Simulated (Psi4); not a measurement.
# C2H2FS− (SMILES F/C=C/[S-]): a chain of runs

We compute a structure relaxation (HF/6-31G), then vibrational wavenumbers of C2H2FS−. 

The calculation is run with Psi4 1.11.

**1. Starting point**

C2H2FS− has 6 atoms, charge -1, and is taken as a singlet. As SMILES, `F/C=C/[S-]`. Geometry: relaxed at GFN2-xTB. The run starts from this shape.

Bond lengths: F1–C2 1.393 Å, C2–C3 1.333 Å, C3–S4 1.702 Å, C2–H5 1.077 Å, C3–H6 1.089 Å. Angles: F1–C2–C3 121.6°, C2–C3–S4 124.4°, F1–C2–H5 111.6°, C3–C2–H5 126.8°, C2–C3–H6 118.7°, S4–C3–H6 116.9°.

**2. A structure relaxation at HF/6-31G (density fitting) (run 1)**

Input file c2h2fs.xyz:

```xyz
6
C2H2FS
F      1.396590     0.836690    -0.899160
C      0.575410    -0.142130    -0.344180
C     -0.537520     0.173870     0.318660
S     -1.591510    -0.961100     1.023910
H      0.960120    -1.131870    -0.523410
H     -0.803090     1.224540     0.424180
```

Input file job.py:

```python
import psi4

psi4.set_memory(1600000000)
psi4.set_num_threads(1)
psi4.set_output_file('output.dat', False)

with open('c2h2fs.xyz') as f:
    atoms = ''.join(f.readlines()[2:])
mol = psi4.geometry('-1 1\n' + atoms + 'symmetry c1')

psi4.set_options({
    'basis': '6-31G',
    'geom_maxiter': 60,
})

E = psi4.optimize('scf')
print(f'scf energy: {E:.10f} Eh')
print(mol.to_string(dtype='xyz', units='Angstrom'))
```

The run is started by

```
python job.py
```

output.dat:

```text
[...]
  Running in c1 symmetry.
[...]
  Nuclear repulsion =  134.221734828224157
[...]
  Multiplicity = 1
[...]
  Nalpha       = 20
  Nbeta        = 20
[...]
    Number of basis functions: 44
[...]
   @DF-RHF iter   1:  -573.67796353790266   -7.01734e-01   7.45187e-03 ADIIS/DIIS
[...]
   @DF-RHF iter   8:  -573.76175325455836   -2.27374e-13   4.26955e-09 DIIS
[...]
    Orbital Energies [Eh]
    ---------------------
    Doubly Occupied:
       1A    -91.669660     2A    -26.107884     3A    -11.124152
       4A    -11.084209     5A     -8.682568     6A     -6.365598
       7A     -6.361721     8A     -6.361595     9A     -1.407464
      10A     -0.879118    11A     -0.685620    12A     -0.599479
      13A     -0.502580    14A     -0.484712    15A     -0.472932
      16A     -0.384001    17A     -0.261961    18A     -0.234399
      19A     -0.108171    20A     -0.087310
[...]
  @DF-RHF Final Energy:  -573.76175325455836
   => Energetics <=
    Nuclear Repulsion Energy =            130.7506381071435726
    One-Electron Energy =               -1061.2945134985454843
    Two-Electron Energy =                 356.7821221368436113
    Total Energy =                       -573.7617532545582435
[...]
 Multipole Moments:
 ------------------------------------------------------------------------------------
     Multipole            Electronic (a.u.)      Nuclear  (a.u.)        Total (a.u.)
 ------------------------------------------------------------------------------------
 L = 1.  Multiply by 2.5417464519 to convert [e a0] to [Debye]
 Dipole X            :          2.0826442           -0.8257953            1.2568488
 Dipole Y            :          1.2520221           -0.5596916            0.6923305
 Dipole Z            :         -1.3402256            0.5348585           -0.8053671
 Magnitude           :                                                    1.6454807
[...]
  -Total Gradient:
     Atom            X                  Y                   Z
    ------   -----------------  -----------------  -----------------
       1       -0.000025324518    -0.000034729713     0.000020964705
       2       -0.000017219892     0.000051170473     0.000018155094
       3       -0.000049819973    -0.000132298615    -0.000027014920
       4        0.000075336814     0.000095883795    -0.000033483896
       5        0.000006638401     0.000016403222     0.000000648869
       6        0.000010389183     0.000003570850     0.000020730138
[...]
    Final optimized geometry and variables:
    Molecular point group: c1
    Full point group: C1
    Geometry (in Angstrom), charge = -1, multiplicity = 1:
    F            1.741529008064     1.061341908651    -1.121412373059
    C            0.917474924781     0.049286740509    -0.563031489379
    C           -0.183080147002     0.361913787548     0.091719574174
    S           -1.339150111500    -0.800560745506     0.861611805916
    H            1.323269070121    -0.917044637751    -0.757825834194
    H           -0.413989085361     1.410560186669     0.175654716003
[...]
```

Standard output:

```text
Optimizer: Optimization complete!
scf energy: -573.7617532546 Eh
6
-1 1 C2FH2S
F                     1.741529008064     1.061341908651    -1.121412373059
C                     0.917474924781     0.049286740509    -0.563031489379
C                    -0.183080147002     0.361913787548     0.091719574174
S                    -1.339150111500    -0.800560745506     0.861611805916
H                     1.323269070121    -0.917044637751    -0.757825834194
H                    -0.413989085361     1.410560186669     0.175654716003
```

Wall time 7.8 s (1 thread of Intel Xeon Platinum 8488C (Sapphire Rapids), shared host); peak memory 0.22 GiB.

Step by step:

| step | energy from the first frame kept (eV) | largest force (eV/Å) |
| --- | --- | --- |
| 0 | 0.0000 | 3.1893 |
| 1 | -0.1831 | 0.8248 |
| 2 | -0.1920 | 0.1777 |
| 3 | -0.1928 | 0.0386 |
| 4 | -0.1928 | 0.0074 |

After the run. Bond lengths: F1–C2 1.420 Å, C2–C3 1.318 Å, C3–S4 1.811 Å, C2–H5 1.066 Å, C3–H6 1.077 Å. Angles: F1–C2–C3 120.7°, C2–C3–S4 126.3°, F1–C2–H5 110.7°, C3–C2–H5 128.6°, C2–C3–H6 116.7°, S4–C3–H6 117.1°.

**3. The harmonic vibrations at HF/6-31G (density fitting) (run 2)**

Input file calc.inp:

```
memory 1600 mb

molecule {
  -1 1
  F      1.433188     0.874837    -0.923355
  C      0.609134    -0.137218    -0.364974
  C     -0.491421     0.175409     0.289777
  S     -1.647491    -0.987066     1.059669
  H      1.014928    -1.103550    -0.559768
  H     -0.722330     1.224055     0.373712
  symmetry c1
}

set {
  basis 6-31G
  reference rhf
  t 298.15
  rotational_symmetry_number 1
}

e, wfn = frequencies("scf", return_wfn=True)
print_variables()
```

The run is started by

```
psi4 -i calc.inp -o calc.out -n 1
```

calc.out, cut to the lines that bear on the results:

```text
[...]
  Running in c1 symmetry.
[...]
  Nuclear repulsion =  130.750638414527060
[...]
  Multiplicity = 1
[...]
  Nalpha       = 20
  Nbeta        = 20
[...]
    Number of basis functions: 44
[...]
   @DF-RHF iter   1:  -573.68467906841090   -8.89284e-01   7.47679e-03 ADIIS/DIIS
[...]
  -Total Gradient:
     Atom            X                  Y                   Z
    ------   -----------------  -----------------  -----------------
       1       -0.000025367454    -0.000034749597     0.000020982891
       2       -0.000017407911     0.000051583048     0.000018225134
       3       -0.000049699758    -0.000132015680    -0.000027047093
       4        0.000075281527     0.000095809888    -0.000033466858
       5        0.000006722378     0.000016077921     0.000000624268
       6        0.000010471223     0.000003294432     0.000020681658
[...]
   @DF-RHF iter  12:  -573.76175325493841   -2.95586e-12   5.76672e-09 DIIS
[...]
  @DF-RHF Final Energy:  -573.76175325493841
   => Energetics <=
    Nuclear Repulsion Energy =            130.7506384145270601
    One-Electron Energy =               -1061.2945139968994681
    Two-Electron Energy =                 356.7821223274339673
    Total Energy =                       -573.7617532549384123
[...]
 Multipole Moments:
 ------------------------------------------------------------------------------------
     Multipole            Electronic (a.u.)      Nuclear  (a.u.)        Total (a.u.)
 ------------------------------------------------------------------------------------
[...]
  ==> Harmonic Vibrational Analysis <==
[...]
  Freq [cm^-1]                 271.7304            280.4483            439.7310
[...]
  IR activ [km/mol]             5.5044              9.0183              1.5215
[...]
  Freq [cm^-1]                 864.9523            880.7533           1048.7669
[...]
  IR activ [km/mol]            57.5971             17.7582             191.9563
[...]
  Freq [cm^-1]                1077.4852           1354.3811           1433.4729
[...]
  IR activ [km/mol]            64.1680              5.2382              3.4954
[...]
  Freq [cm^-1]                1798.8130           3317.7042           3460.2376
[...]
  IR activ [km/mol]             0.6847             58.5594             15.8796
[...]
  Total E_0, Enthalpy at 0 [K]                                                         -573.72478207 [Eh]
[...]
  Total H, Enthalpy at  298.15 [K]                                                     -573.71963656 [Eh]
[...]
```

On the terminal:

```text
Warning: used thermodynamics relations inappropriate for low-frequency modes: ['271.7304' '280.4483' '439.7310']
```

It took 12 s on 1 thread of Intel Xeon Platinum 8488C (Sapphire Rapids), shared host; peak memory 0.26 GiB.

**4. Summary of results**

| quantity | value |
| --- | --- |
| run 1, HF/6-31G: total energy at the end | -573.76175 Eh |
| run 1, HF/6-31G: HOMO energy | -2.38 eV |
| run 1, HF/6-31G: LUMO energy | 9.92 eV |
| run 1, HF/6-31G: HOMO–LUMO gap (to an unbound level, set by the basis) | 12.30 eV |
| run 2, HF/6-31G: lowest harmonic wavenumber | 272 cm⁻¹ |
| run 2, HF/6-31G: highest harmonic wavenumber | 3460 cm⁻¹ |
| run 2, HF/6-31G: zero-point energy | 97.1 kJ/mol |
| run 2, HF/6-31G: ideal-gas entropy at 298.15 K (symmetry number 1 as used) | 67.9 cal/(mol K) |

What this shows: The optimisation (run 1, HF/6-31G) took 5 steps and changed the energy by -0.193 eV. All 12 modes (run 2, HF/6-31G) are real, so the shape is a minimum at this level.
